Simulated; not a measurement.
Reaction (atomization): `N=C(O)F` → C• + F• + 2 H• + N• + O•

Computed with an electronic-structure code on PBE0-D4/def2-TZVP structures; ΔE is electronic, products minus reactants. CBS: MP2 limit from def2 TZ/QZ plus the TZ coupled-cluster correction, frozen cores. This one scheme is used for every species, atoms too. Functionals use def2-TZVPP. HSE06 is defined as in plane-wave codes. Open shells (•) are unrestricted, without spin–orbit coupling. Spin–orbit coupling would lower the free atoms: a little for C, F, O. Each species was taken in one conformer, which may not be the lowest.

```csv
level,ΔE (kcal/mol),difference from CCSD(T)/CBS
PBE-D4,604.1,32.0
BLYP-D4,584.4,12.3
r2SCAN-D4,575.9,3.8
PBE0-D4,577.1,5.0
HSE06-D4,577.9,5.8
ωB97X-V,576.0,3.9
ωB97M-V,577.4,5.3
B2PLYP,568.6,-3.5
PBE-QIDH,565.9,-6.2
PBE,602.4,30.3
HSE06,576.7,4.6
HF/def2-SVP,367.4,-204.7
CCSD(T)/def2-SVP,535.1,-37.0
HF/def2-QZVPP,363.4,-208.7
SCS-MP2/def2-QZVPP,579.4,7.3
MP2/CBS(def2),594.5,22.4
CCSD(T)/CBS,572.1,0
```

(1) What do rigid-rotor, harmonic-oscillator terms from PBE0-D4/def2-TZVP frequencies (298.15 K, 1 bar) make of the CCSD(T)/CBS value? (Estimate.)

Largest T1 diagnostic among the species: 0.013.

Answers

(1) Computed: ΔZPE = -24.5 kcal/mol, ΔH = +553.6 kcal/mol, ΔS = 594 J/(mol·K), ΔG = +511.3 kcal/mol. Open shells count their whole term as degenerate.

Leaving LDA and LC-ωPBE aside and taking each functional with its dispersion term where it has one, the values, not all of them listed here, spread over 65.5 kcal/mol, from BHLYP-D4 to PBE-D4. LDA lies +93.5 kcal/mol from PBE without D4, its usual overbinding. The D4 term adds +2.7 kcal/mol with B3LYP and +1.4 kcal/mol with PBE0; it sums over pairs of atoms, weighted by their polarisabilities, and B3LYP, whose exchange is more repulsive, gets the larger term. From PBE to PBE0 (25 % exact exchange), in def2-TZVPP and without D4, ΔE moves by −26.7 kcal/mol: exact exchange takes away binding that semilocal exchange gives to molecules.

B3LYP here is the variant with VWN-RPA as its local correlation; programs differ in this.

For atomizations the MP2-based limit and the directly extrapolated one differ by several kJ/mol either way, and by 10 to 25 for some Ge, Se and Sn compounds, so smaller differences from it don't rank the levels.

Wall-clock times of runs on species here (6 atoms): BLYP-D4/def2-TZVPP single point, 1 s; PBE0-D4/def2-TZVPP single point, 1.2 s; CCSD(T)/def2-SVP single point, 1.9 s; B97M-V/def2-TZVPP single point, 4.3 s; MP2/def2-QZVPP single point, 6.5 s; PBE0-D4/def2-TZVP vibrational analysis, 36 s. They ran on 2 threads of Arm Neoverse V2. The hosts were shared with other jobs. The program was a development build.
